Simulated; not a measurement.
Rock-salt BaS, relaxed (plane waves) with several semilocal functionals. Each gives its own volume and its own elastic constant C11:

| level | V0 (Å³/atom) | elastic constant C11 (GPa) | ln V0 | ln C11 |
|---|---|---|---|---|
| LDA | 30.833 | 116.0 | 3.4286 | 4.7536 |
| PBEsol | 31.732 | 104.1 | 3.4573 | 4.6454 |
| PBE | 33.211 | 89.70 | 3.5029 | 4.4965 |

Task: Fit a straight line to ln C11 against ln V0. What does it predict for r²SCAN, whose volume is 33.159 Å³/atom?

Result: With x = ln V0 and y = ln C11: means 3.46293 and 4.63183; Σ(Δx Δy) = -0.009666, Σ(Δx²) = 0.002808, so the slope is -3.44. At x = 3.5013 the line gives y = 4.63183 + (-3.44) × (3.5013 − 3.46293) = 4.4998, or 90.00 GPa. The run with r²SCAN gives 98.28 GPa, +9.2 % from the line. The rows used scatter about it by up to 0.6 %, while the largest value lies 29 % above the smallest.

The program's density-functional and Hartree–Fock values are scalar-relativistic unless marked +SOC, with PAW data made under PBE.

The program is an electronic-structure code.
